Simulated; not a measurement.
System: fcc Al. Method: PBE (plane waves, PAW).

Run with plane-wave cutoff 500 eV, 24×24×1 k mesh (along the axes of the cell as run), Fermi–Dirac smearing 0.1 eV, scalar-relativistic PAW data made under PBE.

Predict the surface energy of the (111) face and work function of the (111) face.


surface energy of the (111) face: 0.82 J/m²
work function of the (111) face: 4.04 eV

The slab of 6 atoms is relaxed and unreconstructed.

The result took roughly 70 core-seconds.
